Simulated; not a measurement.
Coupled-cluster run, C4HFS (`FC1=C=C=CS1`).

```yaml
crystal:
  periodic: [false, false, false]
  atoms:
    - {symbol: F, position_ang: [-0.362500, -1.451982, 1.978409]}
    - {symbol: C, position_ang: [-0.146057, -0.829411, 0.829691]}
    - {symbol: C, position_ang: [0.093753, -1.350686, -0.395882]}
    - {symbol: C, position_ang: [0.222636, -0.296480, -1.106669]}
    - {symbol: C, position_ang: [0.162025, 1.007527, -0.842825]}
    - {symbol: S, position_ang: [-0.168695, 0.923065, 0.878754]}
    - {symbol: H, position_ang: [0.259938, 1.929965, -1.387080]}
basis:
  gaussian: {orbitals: def2-SVP}
correlation: {method: ccsd_t}
```

```sh
$ dft run in.yaml --threads 2 --pin off --events-out ev --progress --plain --max-ram 4352MiB
```

Log, shortened:

```
Functional definition: HF
926 factors; integrals over basis functions are off by at most 1.3e-3 eV
mean field evaluation 1: about -17642.2763 eV, gradient 3.3e1 eV
mean field evaluation 2: about -17642.4475 eV, gradient 3.3e1 eV
mean field evaluation 4: about -17645.5063 eV, gradient 3.7e0 eV
mean field evaluation 8: about -17645.5844 eV, gradient 5.0e-1 eV
mean field evaluation 32: about -17645.1119 eV, gradient 8.7e0 eV
mean field evaluation 64: about -17637.3254 eV, gradient 9.2e0 eV
mean field -17645.58664975 eV, -648.4633487700 hartree, gradient 5.7e-6 eV, S^2 0.000000; 3 other end points of the search recorded, 0 dependent functions left out; unrestricted orbitals would lower it
mean field evaluation 96: about -17645.4622 eV, gradient 5.2e0 eV
10 core orbitals not correlated: weight in the atoms' cores, before any rotation towards them, 1.000 or more for the frozen orbitals, at most 0.000 for the correlated occupied ones
reference -17645.58664975 eV, -648.4633487700 hartree; 15, 15 occupied and 68, 68 virtual orbitals, 926 factors
second order -22.67303204 eV of doubles, -0.00000000 eV of singles
cycle   1  -22.21498064 eV  change    4.6e-1 eV  update   1.6e-1
cycle   2  -22.96179062 eV  change   -7.5e-1 eV  update   5.8e-2
cycle   3  -23.19548155 eV  change   -2.3e-1 eV  update   3.6e-2
cycle   4  -23.19812426 eV  change   -2.6e-3 eV  update   1.7e-2
cycle   5  -23.19920687 eV  change   -1.1e-3 eV  update   1.1e-2
cycle   6  -23.20793246 eV  change   -8.7e-3 eV  update   4.3e-3
cycle   7  -23.20680114 eV  change    1.1e-3 eV  update   1.8e-3
cycle   8  -23.20654182 eV  change    2.6e-4 eV  update   7.2e-4
cycle   9  -23.20692422 eV  change   -3.8e-4 eV  update   2.9e-4
cycle  10  -23.20702702 eV  change   -1.0e-4 eV  update   1.2e-4
cycle  11  -23.20688641 eV  change    1.4e-4 eV  update   4.7e-5
cycle  12  -23.20690987 eV  change   -2.3e-5 eV  update   2.1e-5
perturbative correction -1.14793766 eV, -0.0421859310 hartree
Total energy: -17669.94149728 eV, -649.3583729085 hartree
```

Hardware: 2 threads of an Arm Neoverse V1 on a shared host. Wall time 7.5 s, peak host memory 0.42 GiB.

Correlation energy per correlated electron: -0.812 eV. T1 diagnostic: 0.0258.
